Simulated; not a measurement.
Reaction (substitution at a C–C bond): `C#CCCF` + `SS` → `C#CSS` + `CCF`

Program: an electronic-structure code. Geometries: PBE0-D4/def2-TZVP. ΔE: electronic, gas phase. CCSD(T)/CBS is the MP2 limit (def2-TZVPP, def2-QZVPP) plus CCSD(T) − MP2 in def2-TZVPP, frozen cores. This one scheme is used for every species. DFT in def2-TZVPP. Each species was taken in one conformer, which may not be the lowest.

(1) Is it downhill or uphill in electronic energy at CCSD(T)/CBS, and by how much? (Best estimate.)

(2) What do these levels give: r2SCAN0-D4, CAM-B3LYP-D4, PBE, r2SCAN0, BHLYP, HF/CBS(def2)? (Estimate.)

(3) What do rigid-rotor, harmonic-oscillator terms from PBE0-D4/def2-TZVP frequencies (298.15 K, 1 bar) make of the CCSD(T)/CBS value? (Estimate.)

Largest T1 diagnostic among the species: 0.014.

Answers

(1) Computed: Uphill: ΔE = +0.08 eV.

(2) Computed: r2SCAN0-D4 0.04, CAM-B3LYP-D4 0.07, PBE -0.04, r2SCAN0 0.04, BHLYP 0.10, HF/CBS(def2) 0.21 eV.

(3) Computed: ΔZPE = +0.03 eV, ΔH = +0.12 eV, ΔS = 10 J/(mol·K), ΔG = +0.09 eV.

From BLYP to BHLYP (50 % exact exchange), in def2-TZVPP and without D4, ΔE moves by +0.14 eV. At CCSD(T), def2-SVP lies +0.06 eV from the extrapolated value and def2-TZVPP +0.00 eV.

Wall times of runs on species here (4 to 10 atoms): CCSD(T)/def2-SVP single point (4 runs), 0.2 to 3.9 s each; PBE0-D4/def2-TZVP vibrational analysis (4 runs), 11 s to 1.9 min each. They ran on 2 to 4 threads of Arm Neoverse N1 or Arm Neoverse V2 (where recorded). Some hosts were shared with other jobs. The program was a development build.
